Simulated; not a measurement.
Input file:

```yaml
crystal:
  periodic: [false, false, false]
  atoms:
    - {symbol: Cl, position_ang: [-1.851020, 0.251057, 0.000000]}
    - {symbol: H, position_ang: [-0.662020, 0.251057, 0.000000]}
    - {symbol: N, position_ang: [1.121980, 0.251057, 0.000000]}
    - {symbol: H, position_ang: [1.391061, -0.753170, 0.000000]}
basis:
  gaussian: {orbitals: STO-3G}
magnetization: {spin_polarized: false, initial_magnetization: 2}
correlation: {active_space: {ras: {orbitals: [6, 2, 2], electrons: 11, max_holes: 2, max_particles: 2}, fixed_orbitals: true}}
```

```sh
$ dft run in.yaml --threads 1 --pin off --events-out ev --progress --plain --max-ram 2393MiB
```

**Question.** One thing in this input was set wrong on purpose, beside settings that are merely unusual. What is the gravest fault, and what does the program do?

**Answer.** Electron count of the space is wrong. How the run ends: stopped by an error.
```
179 factors; integrals over basis functions are off by at most 2.3e-5 eV
mean field evaluation 1: about -13860.1533 eV, gradient 1.1e1 eV
mean field evaluation 2: about -13860.1825 eV, gradient 1.1e1 eV
mean field evaluation 4: about -13860.8632 eV, gradient 2.8e-1 eV
mean field evaluation 8: about -13860.8635 eV, gradient 1.4e-3 eV
mean field -13860.86348055 eV, -509.3773376794 hartree, gradient 3.7e-6 eV, S^2 2.000000; 0 other end points of the search recorded, 0 dependent functions left out
reference -13860.86348055 eV, -509.3773376794 hartree; 14, 12 occupied and 2, 4 virtual orbitals, 179 factors
Error: 11 electrons in 10 orbitals form no window around the highest filled level of the reference
```

The run behind this (4 atoms in its input) lasted 0.09 s of wall time on one thread of Arm Neoverse V2. The host was shared, and the program was a development build.
